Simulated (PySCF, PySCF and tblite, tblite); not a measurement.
# C₄H₁₀O₂: conformers and averaged spectra, part 4 of 4

PySCF and tblite. Atoms count from 0.

## 19. Shieldings, conformer 2: PW91/6-311+G(2d,p)

Job settings and geometry (Å):

```
{"job": {"xc": "PW91", "basis": "6-311+G(2d,p)", "scf": {"guess": "huckel"}, "kind": "nmr", "pop": false}, "charge": 0, "multiplicity": 1}
C      2.247414     0.011703     0.178769
C      1.072473    -0.913429     0.481504
O     -0.134618    -0.206910     0.721651
C     -0.858834     0.142886    -0.428507
C     -1.945436     1.121596     0.004679
O     -1.387024    -0.989418    -1.060860
H      2.085266     0.554561    -0.749253
H      2.370145     0.730220     0.985178
H      3.156948    -0.574795     0.083635
H      0.923719    -1.625999    -0.339141
H      1.264194    -1.470011     1.402712
H     -0.206676     0.601505    -1.186494
H     -2.543682     0.669520     0.792456
H     -1.489593     2.028212     0.389056
H     -2.579448     1.361258    -0.844075
H     -1.982447    -1.431954    -0.442720
```

Standard output:

```text
final grid: 120968 points
cycle   1  E = -300.0057377570  dE =  5.938e+00  |g| = 6.500e+00  |ddm| = 5.640e+00
cycle   2  E = -277.0305187338  dE =  2.298e+01  |g| = 8.720e+00  |ddm| = 8.490e+02
cycle   3  E = -291.7067225503  dE = -1.468e+01  |g| = 4.904e+00  |ddm| = 8.474e+02
cycle   4  E = -288.0355349125  dE =  3.671e+00  |g| = 7.202e+00  |ddm| = 2.428e+01
cycle   5  E = -307.0973434276  dE = -1.906e+01  |g| = 2.930e+00  |ddm| = 1.624e+01
cycle   6  E = -305.3804594476  dE =  1.717e+00  |g| = 2.662e+00  |ddm| = 1.352e+01
cycle   7  E = -308.5658741701  dE = -3.185e+00  |g| = 1.229e+00  |ddm| = 1.397e+01
cycle   8  E = -308.7783743109  dE = -2.125e-01  |g| = 5.794e-01  |ddm| = 1.631e+00
cycle   9  E = -308.8503647863  dE = -7.199e-02  |g| = 2.514e-01  |ddm| = 7.618e-01
cycle  10  E = -308.8589499237  dE = -8.585e-03  |g| = 1.728e-01  |ddm| = 2.654e-01
cycle  11  E = -308.8645634881  dE = -5.614e-03  |g| = 7.581e-02  |ddm| = 1.862e-01
cycle  12  E = -308.8654076932  dE = -8.442e-04  |g| = 3.677e-02  |ddm| = 1.096e-01
cycle  13  E = -308.8657261246  dE = -3.184e-04  |g| = 4.679e-03  |ddm| = 4.535e-02
cycle  14  E = -308.8657307930  dE = -4.668e-06  |g| = 2.028e-03  |ddm| = 7.564e-03
cycle  15  E = -308.8657316946  dE = -9.015e-07  |g| = 4.390e-04  |ddm| = 2.026e-03
cycle  16  E = -308.8657317330  dE = -3.847e-08  |g| = 1.527e-04  |ddm| = 5.223e-04
cycle  17  E = -308.8657317388  dE = -5.793e-09  |g| = 3.444e-05  |ddm| = 2.247e-04
cycle  18  E = -308.8657317391  dE = -2.703e-10  |g| = 1.019e-05  |ddm| = 6.906e-05
converged SCF energy = -308.8657317391

GIAO shielding tensors (ppm)
atom      isotropic    diamagn.    paramagn.     s11        s22        s33       span
  0 C      170.096     243.962     -73.866    149.485    174.978    185.824     36.338
  1 C      119.844     240.397    -120.553     83.406    109.692    166.435     83.029
  2 O      200.461     386.776    -186.315    154.730    206.559    240.096     85.366
  3 C       86.561     245.953    -159.392     57.075     94.610    107.997     50.922
  4 C      157.268     244.355     -87.087    136.725    147.364    187.716     50.992
  5 O      226.187     379.323    -153.136    159.814    226.380    292.369    132.555
  6 H       30.505      30.311       0.194     26.253     30.546     34.716      8.464
  7 H       30.939      29.892       1.048     27.731     28.985     36.103      8.372
  8 H       31.153      29.251       1.902     27.377     28.420     37.661     10.285
  9 H       27.264      29.328      -2.064     22.088     28.815     30.890      8.801
 10 H       28.116      30.174      -2.058     22.589     28.718     33.040     10.451
 11 H       26.575      31.866      -5.291     23.896     27.150     28.679      4.783
 12 H       30.962      30.430       0.532     28.624     29.566     34.696      6.071
 13 H       30.571      30.021       0.551     26.668     28.982     36.065      9.397
 14 H       30.599      29.597       1.002     27.185     28.561     36.050      8.865
 15 H       31.761      30.762       0.999     26.505     28.335     40.443     13.938
```

Run time: 65 s. Hardware: 1 thread of Intel Xeon at 2.70GHz, shared host; peak memory 0.71 GiB.

Key values: HOMO -6.18 eV, LUMO -0.49 eV; dipole 0.43 D.

## 20. Single-point energy, conformer 2: r2SCAN/def2-SVP

Changed since step 19:

```diff
@@ -1,2 +1,2 @@
-{"job": {"xc": "PW91", "basis": "6-311+G(2d,p)", "scf": {"guess": "huckel"}, "kind": "nmr", "pop": false}, "charge": 0, "multiplicity": 1}
+{"job": {"xc": "r2SCAN", "basis": "def2-SVP", "kind": "sp"}, "charge": 0, "multiplicity": 1}
 C      2.247414     0.011703     0.178769
```

Standard output:

```text
coarse grid: 55800 points
cycle   1  E = -308.3311683428  dE =  4.401e-01  |g| = 8.536e-01  |ddm| = 3.836e+00
cycle   2  E = -308.1489534567  dE =  1.822e-01  |g| = 1.292e+00  |ddm| = 2.079e+00
cycle   3  E = -308.4743831376  dE = -3.254e-01  |g| = 1.172e-01  |ddm| = 1.385e+00
cycle   4  E = -308.4770543835  dE = -2.671e-03  |g| = 4.269e-02  |ddm| = 1.326e-01
cycle   5  E = -308.4774523189  dE = -3.979e-04  |g| = 1.214e-02  |ddm| = 4.350e-02
cycle   6  E = -308.4774745772  dE = -2.226e-05  |g| = 5.453e-03  |ddm| = 1.555e-02
cycle   7  E = -308.4774806354  dE = -6.058e-06  |g| = 4.679e-04  |ddm| = 5.279e-03
final grid: 120968 points
cycle   8  E = -308.4785908820  dE = -5.964e-07  |g| = 2.051e-03  |ddm| = 5.584e-03
cycle   9  E = -308.4785899870  dE =  8.950e-07  |g| = 2.977e-03  |ddm| = 4.621e-03
cycle  10  E = -308.4785917070  dE = -1.720e-06  |g| = 2.503e-04  |ddm| = 2.805e-03
cycle  11  E = -308.4785917210  dE = -1.397e-08  |g| = 3.549e-05  |ddm| = 2.479e-04
cycle  12  E = -308.4785917213  dE = -3.008e-10  |g| = 1.274e-05  |ddm| = 5.706e-05
converged SCF energy = -308.4785917213
```

Wall time 17 s (1 thread of Intel Xeon at 2.70GHz, shared host); peak memory 0.58 GiB.

Key values: HOMO -6.23 eV, LUMO 1.74 eV; dipole 0.35 D.

## 21. Shieldings, conformer 3: PW91/6-311+G(2d,p)

Job settings and geometry (Å):

```
{"job": {"xc": "PW91", "basis": "6-311+G(2d,p)", "scf": {"guess": "huckel"}, "kind": "nmr", "pop": false}, "charge": 0, "multiplicity": 1}
C      1.981479     0.957007    -0.242107
C      1.432474    -0.461126    -0.365674
O      0.069724    -0.519488    -0.744555
C     -0.866593    -0.235302     0.258329
C     -2.203872    -0.814851    -0.198299
O     -0.962499     1.135080     0.530714
H      1.460175     1.498265     0.543156
H      3.040831     0.915322    -0.002734
H      1.852895     1.489634    -1.181369
H      1.959937    -1.001714    -1.156523
H      1.570896    -0.998359     0.583786
H     -0.554537    -0.685955     1.214704
H     -2.123851    -1.892901    -0.294785
H     -2.974164    -0.567898     0.526681
H     -2.465812    -0.395356    -1.166936
H     -1.224684     1.586585    -0.281292
```

Standard output:

```text
final grid: 120968 points
cycle   1  E = -300.6730221987  dE =  5.276e+00  |g| = 6.317e+00  |ddm| = 5.528e+00
cycle   2  E = -282.6303274132  dE =  1.804e+01  |g| = 8.203e+00  |ddm| = 1.184e+02
cycle   3  E = -301.8744361494  dE = -1.924e+01  |g| = 3.768e+00  |ddm| = 1.175e+02
cycle   4  E = -298.5931805482  dE =  3.281e+00  |g| = 5.860e+00  |ddm| = 1.186e+01
cycle   5  E = -308.2478705301  dE = -9.655e+00  |g| = 1.782e+00  |ddm| = 5.713e+00
cycle   6  E = -308.0214743833  dE =  2.264e-01  |g| = 1.640e+00  |ddm| = 7.861e+00
cycle   7  E = -308.8017433345  dE = -7.803e-01  |g| = 5.326e-01  |ddm| = 7.692e+00
cycle   8  E = -308.8416228785  dE = -3.988e-02  |g| = 3.147e-01  |ddm| = 7.793e-01
cycle   9  E = -308.8630639430  dE = -2.144e-02  |g| = 8.310e-02  |ddm| = 3.843e-01
cycle  10  E = -308.8641206976  dE = -1.057e-03  |g| = 4.696e-02  |ddm| = 1.299e-01
cycle  11  E = -308.8645032168  dE = -3.825e-04  |g| = 1.563e-02  |ddm| = 6.062e-02
cycle  12  E = -308.8645604635  dE = -5.725e-05  |g| = 2.341e-03  |ddm| = 1.665e-02
cycle  13  E = -308.8645615250  dE = -1.061e-06  |g| = 6.004e-04  |ddm| = 2.406e-03
cycle  14  E = -308.8645615946  dE = -6.962e-08  |g| = 1.960e-04  |ddm| = 7.077e-04
cycle  15  E = -308.8645616029  dE = -8.311e-09  |g| = 6.049e-05  |ddm| = 1.642e-04
cycle  16  E = -308.8645616037  dE = -7.926e-10  |g| = 1.369e-05  |ddm| = 7.651e-05
converged SCF energy = -308.8645616037

GIAO shielding tensors (ppm)
atom      isotropic    diamagn.    paramagn.     s11        s22        s33       span
  0 C      163.436     243.614     -80.178    145.241    163.077    181.992     36.751
  1 C      109.266     239.809    -130.543     76.299     89.078    162.420     86.121
  2 O      194.736     384.875    -190.139    140.791    205.926    237.490     96.700
  3 C       76.693     243.317    -166.624     51.020     73.768    105.290     54.270
  4 C      156.491     244.325     -87.834    134.063    148.426    186.985     52.922
  5 O      204.608     385.413    -180.806    156.599    214.007    243.216     86.617
  6 H       29.583      29.997      -0.415     25.047     30.847     32.855      7.808
  7 H       31.027      29.146       1.882     27.475     28.156     37.452      9.977
  8 H       30.741      30.107       0.634     28.146     28.946     35.132      6.986
  9 H       27.578      29.948      -2.370     22.693     27.830     32.212      9.520
 10 H       27.939      29.478      -1.540     23.125     28.629     32.061      8.935
 11 H       26.739      30.837      -4.098     25.570     25.917     28.729      3.159
 12 H       30.500      29.957       0.543     26.781     28.658     36.061      9.280
 13 H       30.673      29.563       1.110     27.287     28.702     36.029      8.743
 14 H       30.862      30.162       0.700     28.491     29.783     34.314      5.823
 15 H       31.305      32.180      -0.875     27.240     28.361     38.314     11.074
```

It took 76 s on 1 thread of Intel Xeon at 2.70GHz, shared host; peak memory 0.77 GiB.

Key values: HOMO -6.20 eV, LUMO -0.43 eV; dipole 0.43 D.

## 22. Single-point energy, conformer 3: r2SCAN/def2-SVP

Changed since step 21:

```diff
@@ -1,2 +1,2 @@
-{"job": {"xc": "PW91", "basis": "6-311+G(2d,p)", "scf": {"guess": "huckel"}, "kind": "nmr", "pop": false}, "charge": 0, "multiplicity": 1}
+{"job": {"xc": "r2SCAN", "basis": "def2-SVP", "kind": "sp"}, "charge": 0, "multiplicity": 1}
 C      1.981479     0.957007    -0.242107
```

Standard output:

```text
coarse grid: 55800 points
cycle   1  E = -308.3310806991  dE =  4.437e-01  |g| = 8.513e-01  |ddm| = 3.837e+00
cycle   2  E = -308.1532748810  dE =  1.778e-01  |g| = 1.283e+00  |ddm| = 2.056e+00
cycle   3  E = -308.4738229331  dE = -3.205e-01  |g| = 1.172e-01  |ddm| = 1.372e+00
cycle   4  E = -308.4765262558  dE = -2.703e-03  |g| = 4.161e-02  |ddm| = 1.370e-01
cycle   5  E = -308.4769010102  dE = -3.748e-04  |g| = 1.249e-02  |ddm| = 4.379e-02
cycle   6  E = -308.4769255249  dE = -2.451e-05  |g| = 5.325e-03  |ddm| = 1.601e-02
cycle   7  E = -308.4769312189  dE = -5.694e-06  |g| = 5.806e-04  |ddm| = 5.246e-03
final grid: 120968 points
cycle   8  E = -308.4782183120  dE = -5.931e-07  |g| = 2.035e-03  |ddm| = 5.564e-03
cycle   9  E = -308.4782173996  dE =  9.124e-07  |g| = 2.993e-03  |ddm| = 4.538e-03
cycle  10  E = -308.4782191117  dE = -1.712e-06  |g| = 2.610e-04  |ddm| = 2.755e-03
cycle  11  E = -308.4782191269  dE = -1.517e-08  |g| = 4.541e-05  |ddm| = 2.885e-04
cycle  12  E = -308.4782191273  dE = -4.536e-10  |g| = 1.541e-05  |ddm| = 6.804e-05
converged SCF energy = -308.4782191273
```

Wall time 21 s (1 thread of Intel Xeon at 2.70GHz, shared host); peak memory 0.57 GiB.

Key values: HOMO -6.24 eV, LUMO 1.82 eV; dipole 0.34 D.

## 23. Shieldings, conformer 4: PW91/6-311+G(2d,p)

Job settings and geometry (Å):

```
{"job": {"xc": "PW91", "basis": "6-311+G(2d,p)", "scf": {"guess": "huckel"}, "kind": "nmr", "pop": false}, "charge": 0, "multiplicity": 1}
C     -0.025457    -2.428619     0.476331
C      0.549893    -1.028746     0.334456
O     -0.359154    -0.249246    -0.411283
C      0.051962     1.069722    -0.698254
C     -0.426810     2.041788     0.386371
O     -0.443757     1.411562    -1.951512
H     -0.981538    -2.384985     0.990287
H     -0.180805    -2.864316    -0.506463
H      0.658526    -3.053655     1.043345
H      0.708279    -0.582293     1.327835
H      1.521010    -1.063247    -0.182593
H      1.148652     1.117010    -0.789197
H     -0.170327     3.057239     0.098967
H     -1.505899     1.959099     0.496574
H      0.043928     1.808353     1.337205
H     -1.384900     1.199277    -1.963480
```

Standard output:

```text
final grid: 120968 points
cycle   1  E = -299.0694680608  dE =  6.883e+00  |g| = 6.721e+00  |ddm| = 5.862e+00
cycle   2  E = -263.4023553251  dE =  3.567e+01  |g| = 9.985e+00  |ddm| = 7.988e+02
cycle   3  E = -291.7595692168  dE = -2.836e+01  |g| = 4.726e+00  |ddm| = 7.927e+02
cycle   4  E = -267.2224981490  dE =  2.454e+01  |g| = 1.084e+01  |ddm| = 4.361e+01
cycle   5  E = -290.6420119874  dE = -2.342e+01  |g| = 7.212e+00  |ddm| = 2.009e+01
cycle   6  E = -299.0020251393  dE = -8.360e+00  |g| = 5.540e+00  |ddm| = 9.446e+00
cycle   7  E = -300.5462862511  dE = -1.544e+00  |g| = 4.988e+00  |ddm| = 3.124e+00
cycle   8  E = -304.3012610642  dE = -3.755e+00  |g| = 3.808e+00  |ddm| = 5.564e+00
cycle   9  E = -300.4427520064  dE =  3.859e+00  |g| = 4.644e+00  |ddm| = 6.447e+00
cycle  10  E = -307.6712083685  dE = -7.228e+00  |g| = 2.380e+00  |ddm| = 8.169e+00
cycle  11  E = -305.7206852070  dE =  1.951e+00  |g| = 2.650e+00  |ddm| = 9.112e+00
cycle  12  E = -300.7955173603  dE =  4.925e+00  |g| = 3.752e+00  |ddm| = 3.161e+01
cycle  13  E = -308.6339349385  dE = -7.838e+00  |g| = 1.120e+00  |ddm| = 3.066e+01
cycle  14  E = -308.7917290337  dE = -1.578e-01  |g| = 5.593e-01  |ddm| = 8.020e-01
cycle  15  E = -308.8423233219  dE = -5.059e-02  |g| = 2.763e-01  |ddm| = 5.088e-01
cycle  16  E = -308.8582769044  dE = -1.595e-02  |g| = 1.184e-01  |ddm| = 3.528e-01
cycle  17  E = -308.8610881332  dE = -2.811e-03  |g| = 4.547e-02  |ddm| = 1.440e-01
cycle  18  E = -308.8615168362  dE = -4.287e-04  |g| = 1.623e-02  |ddm| = 4.129e-02
cycle  19  E = -308.8615682039  dE = -5.137e-05  |g| = 6.675e-03  |ddm| = 1.470e-02
cycle  20  E = -308.8615771165  dE = -8.913e-06  |g| = 1.295e-03  |ddm| = 6.976e-03
cycle  21  E = -308.8615774427  dE = -3.262e-07  |g| = 4.046e-04  |ddm| = 1.668e-03
cycle  22  E = -308.8615774790  dE = -3.630e-08  |g| = 1.112e-04  |ddm| = 4.535e-04
cycle  23  E = -308.8615774818  dE = -2.822e-09  |g| = 2.394e-05  |ddm| = 1.115e-04
cycle  24  E = -308.8615774819  dE = -1.268e-10  |g| = 8.189e-06  |ddm| = 2.828e-05
converged SCF energy = -308.8615774819

GIAO shielding tensors (ppm)
atom      isotropic    diamagn.    paramagn.     s11        s22        s33       span
  0 C      166.850     243.222     -76.372    150.917    164.430    185.204     34.287
  1 C      114.231     242.686    -128.455     80.754    100.138    161.801     81.047
  2 O      209.081     392.078    -182.997    141.195    201.614    284.435    143.240
  3 C       79.386     243.305    -163.919     56.621     75.002    106.535     49.914
  4 C      160.045     244.963     -84.918    141.247    151.989    186.898     45.650
  5 O      218.555     377.618    -159.063    162.036    238.620    255.008     92.972
  6 H       30.642      29.950       0.692     27.138     29.288     35.501      8.363
  7 H       30.555      29.892       0.662     27.236     28.964     35.464      8.228
  8 H       30.840      29.372       1.469     27.290     28.177     37.054      9.764
  9 H       27.957      31.505      -3.548     23.309     28.566     31.997      8.689
 10 H       27.982      30.529      -2.547     24.186     27.610     32.150      7.964
 11 H       26.822      30.676      -3.854     25.152     26.589     28.726      3.574
 12 H       30.590      29.701       0.889     27.149     28.546     36.075      8.926
 13 H       31.213      30.812       0.401     28.846     29.764     35.028      6.182
 14 H       30.335      30.710      -0.376     26.177     29.700     35.127      8.950
 15 H       31.005      30.806       0.199     25.288     28.724     39.002     13.714
```

It took 1.7 min on 1 thread of Intel Xeon at 2.70GHz, shared host; peak memory 0.71 GiB.

This run: HOMO -6.02 eV, LUMO -0.49 eV; dipole 1.66 D.

## 24. Single-point energy, conformer 4: r2SCAN/def2-SVP

Changed since step 23:

```diff
@@ -1,2 +1,2 @@
-{"job": {"xc": "PW91", "basis": "6-311+G(2d,p)", "scf": {"guess": "huckel"}, "kind": "nmr", "pop": false}, "charge": 0, "multiplicity": 1}
+{"job": {"xc": "r2SCAN", "basis": "def2-SVP", "kind": "sp"}, "charge": 0, "multiplicity": 1}
 C     -0.025457    -2.428619     0.476331
```

Standard output:

```text
coarse grid: 55800 points
cycle   1  E = -308.3212970927  dE =  4.518e-01  |g| = 8.660e-01  |ddm| = 3.832e+00
cycle   2  E = -308.1138902952  dE =  2.074e-01  |g| = 1.346e+00  |ddm| = 2.180e+00
cycle   3  E = -308.4682385959  dE = -3.543e-01  |g| = 1.297e-01  |ddm| = 1.496e+00
cycle   4  E = -308.4715777365  dE = -3.339e-03  |g| = 4.732e-02  |ddm| = 1.528e-01
cycle   5  E = -308.4720373893  dE = -4.597e-04  |g| = 1.437e-02  |ddm| = 4.732e-02
cycle   6  E = -308.4720720987  dE = -3.471e-05  |g| = 4.916e-03  |ddm| = 1.691e-02
cycle   7  E = -308.4720771805  dE = -5.082e-06  |g| = 6.321e-04  |ddm| = 5.125e-03
final grid: 120968 points
cycle   8  E = -308.4733114541  dE = -5.453e-07  |g| = 2.094e-03  |ddm| = 5.288e-03
cycle   9  E = -308.4733105513  dE =  9.028e-07  |g| = 3.019e-03  |ddm| = 4.727e-03
cycle  10  E = -308.4733123034  dE = -1.752e-06  |g| = 2.757e-04  |ddm| = 2.888e-03
cycle  11  E = -308.4733123204  dE = -1.700e-08  |g| = 3.977e-05  |ddm| = 2.830e-04
cycle  12  E = -308.4733123208  dE = -4.044e-10  |g| = 6.561e-06  |ddm| = 5.264e-05
converged SCF energy = -308.4733123208
```

It took 20 s on 1 thread of Intel Xeon at 2.70GHz, shared host; peak memory 0.58 GiB.

This run: HOMO -6.05 eV, LUMO 1.67 eV; dipole 1.52 D.

## 25. Averages: properties at PW91/6-311+G(2d,p)

Job settings and geometry (Å):

```
{"job": {"study": "conf", "smiles": "CCO[C@H](C)O", "search": {"seed": 4103, "n_embed": 150, "ff_keep": 22, "window": 3.0, "nmax": 10, "temps": [200, 250, 298.15, 350, 400], "t_ref": 298.15, "order": 0.0005}, "level": {"nmr": {"xc": "PW91", "basis": "6-311+G(2d,p)", "scf": {"guess": "huckel"}}, "sp": {"xc": "r2SCAN", "basis": "def2-SVP"}, "change": "PW91/6-311+G(2d,p); energies r2SCAN/def2-SVP; guess huckel", "top": 4}, "kind": "conf"}, "charge": 0, "multiplicity": 1}
C      2.396354     0.651385     0.004712
C      1.298245    -0.345049    -0.324829
O      0.057734     0.340845    -0.339425
C     -1.049272    -0.471321    -0.614151
C     -2.240455     0.451807    -0.850613
O     -1.288714    -1.390097     0.414338
H      3.360454     0.150785     0.007776
H      2.406506     1.446885    -0.735095
H      2.218619     1.092005     0.981676
H      1.472376    -0.800083    -1.311886
H      1.268901    -1.151123     0.420828
H     -0.856829    -1.096454    -1.502110
H     -2.389459     1.079947     0.024655
H     -2.045483     1.088378    -1.707436
H     -3.131999    -0.141921    -1.029940
H     -1.484576    -0.897046     1.221318
```

Standard output:

```text
conformer  sym    E(xTB)   E(DFT)   G(298.15 K)  weight  dipole/D
    1     C1      0.309    0.000    0.000   0.7980    0.455
    2     C1      0.195    0.806    1.055   0.1345    0.345
    3     C1      0.000    1.017    1.476   0.0661    0.341
    4     C1      2.985    4.160    3.762   0.0014    1.521

mean shielding (ppm) by class
class atoms           200 K      250 K   298.15 K      350 K      400 K
  0 C  0            167.438    167.456    167.462    167.461    167.455
  1 C  1            115.811    115.828    115.828    115.816    115.797
  2 O  2            196.361     196.49    196.601    196.712    196.816
  3 C  3              81.57     81.659     81.721     81.765      81.79
  4 C  4            157.296    157.279    157.265    157.256    157.252
  5 O  5            223.771    223.457    223.158    222.861    222.603
  6 H  6,7,8         30.722     30.722     30.721      30.72     30.719
  7 H  9             28.231      28.18     28.136     28.097     28.065
  8 H  10             27.36     27.401     27.437      27.47     27.497
  9 H  11            26.749     26.742     26.736     26.731     26.728
 10 H  12,13,14      30.678      30.68     30.681     30.682     30.682
 11 H  15            31.694     31.688     31.682     31.675     31.668
```

It took 6.5 min on 1 thread of Intel Xeon at 2.70GHz, shared host. This counts the runs that the step sums up.

Against the first level, at 298 K (shifts, ppm; largest changes first):

| atoms | PBE0/pcSseg-1 | PW91/6-311+G(2d,p) | change |
| --- | --- | --- | --- |
| O2 | 111.3 | 130.1 | +18.8 |
| O5 | 95.3 | 103.6 | +8.3 |
| C3 | 99.1 | 102.4 | +3.3 |
| C1 | 66.2 | 68.3 | +2.1 |
| C0 | 17.4 | 16.7 | -0.7 |
| C4 | 27.4 | 26.9 | -0.5 |
| H11 | 4.79 | 5.20 | +0.41 |
| H15 | 0.59 | 0.25 | -0.34 |
| H10 | 4.19 | 4.50 | +0.30 |
| H9 | 3.53 | 3.80 | +0.27 |

Weights: from TPSS/def2-TZVP energies 1: 83 %, 2: 14 %, 3: 3 %, 4: 0 %; from r2SCAN/def2-SVP energies 1: 80 %, 2: 13 %, 3: 7 %, 4: 0 % (with a dispersion term where the level has one and the same thermal terms, so they don't follow from the SCF energies alone). Times: 7.7 min and 6.5 min.

## 26. Summary of results

The summary covers parts 1 to 4.

| quantity | value |
| --- | --- |
| conformers | 4; the first in weight is no. 1 (C1), 83 % at 298 K |
| root-mean-square dipole | 0.47 D |
| averaged 13C shifts (PBE0/pcSseg-1) | 99.1, 66.2, 27.4, 17.4 ppm |
| averaged 1H shifts (PBE0/pcSseg-1) | 4.79, 4.19, 3.53, 1.27, 1.26, 0.59 ppm |

**Reading.** At 298 K conformer 1 holds 83 % of the ensemble (92 % at 200 K, 74 % at 400 K). xTB puts no. 3 lowest, DFT no. 1. Among conformers over 5 %, H9 differs by 0.89 ppm, while the average moves by 0.14 ppm from 200 to 400 K. Protons on O, N, S or Se exchange and bind to solvent, so their values hold for the lone molecule only. Going from PBE0/pcSseg-1 to PW91/6-311+G(2d,p) moves O2 most, by 18.8 ppm; the energies behind both averages, dispersion terms included where typed, rank the same conformer first.
